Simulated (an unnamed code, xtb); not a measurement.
GFN2-xTB against PBE0-D3(BJ) for ethanethiol (SMILES CCS), multiplicity 1. Each level is taken at its own relaxed geometries (xtb for GFN2-xTB; the unnamed code for the rest; where no basis is named, def2-TZVP; correlated levels with the program's default frozen cores; DFT functionals carry a dispersion term only where D3 is named).

The structure compared is the lowest at PBE0-D3(BJ) among those that both levels reach and that pass the checks made (modes over 15 cm⁻¹, clear bonding, no singlet with degenerate open orbitals and, where defined, T1 under 0.022 for singlets or 0.03 for open shells and <S²> within 0.1 of the pure value). Its geometry at GFN2-xTB:

```xyz
9

C     -0.3704    -0.2273     0.8508
C      0.6569     0.1593    -0.1946
S      0.1166    -0.2736    -1.8882
H     -0.5936    -1.2899     0.7886
H     -1.2949     0.3292     0.7071
H      0.0141    -0.0088     1.8452
H      0.8698     1.2282    -0.1755
H      1.5867    -0.3911    -0.0553
H     -0.9853     0.4740    -1.8782
```
Charge 0, spin multiplicity 1.

```json
[
 {"quantity": "mean C–C bond (Å)", "GFN2-xTB": "1.516", "PBE0-D3(BJ)": "___", "MP2": "1.519"},
 {"quantity": "mean C–H bond (Å)", "GFN2-xTB": "1.089", "PBE0-D3(BJ)": "___", "MP2": "1.091"},
 {"quantity": "mean S–C bond (Å)", "GFN2-xTB": "1.830", "PBE0-D3(BJ)": "___", "MP2": "1.816"},
 {"quantity": "mean S–H bond (Å)", "GFN2-xTB": "1.332", "PBE0-D3(BJ)": "___", "MP2": "1.338"},
 {"quantity": "highest mode (cm⁻¹)", "GFN2-xTB": "3043", "PBE0-D3(BJ)": "___", "MP2": "3173"},
 {"quantity": "harmonic zero-point energy (kcal/mol)", "GFN2-xTB": "45.81", "PBE0-D3(BJ)": "___", "MP2": "47.58"}
]
```

Question: Estimate the withheld PBE0-D3(BJ) values from the levels shown.

Answer: 
- mean C–C bond (Å), PBE0-D3(BJ): 1.514
- mean C–H bond (Å), PBE0-D3(BJ): 1.092
- mean S–C bond (Å), PBE0-D3(BJ): 1.813
- mean S–H bond (Å), PBE0-D3(BJ): 1.343
- highest mode (cm⁻¹), PBE0-D3(BJ): 3142
- harmonic zero-point energy (kcal/mol), PBE0-D3(BJ): 47.05

GFN2-xTB − PBE0-D3(BJ): mean C–C bond (Å) +0.002; mean C–H bond (Å) -0.004; mean S–C bond (Å) +0.017; mean S–H bond (Å) -0.011; highest mode (cm⁻¹) -99; harmonic zero-point energy (kcal/mol) -1.24.

The ab initio and DFT runs are restricted. MP2 started from a stationary point reached with PBE0-D3(BJ)/def2-TZVP. Only some starts were tried; other isomers or loose complexes may lie lower. Modes are matched by rank, not by symmetry. 

PBE0-D3(BJ) is itself an approximate functional, so these are differences between two approximations. Differences are taken before rounding.
Bonds are judged by distance (1.2 times the sum of covalent radii, 1.32 for bridging hydrogen, 1.5 where pieces are held stiffly; atoms across a flat four-ring of two O, N, S or halogen bridges, and doubly bridged s-block atoms, are not joined).
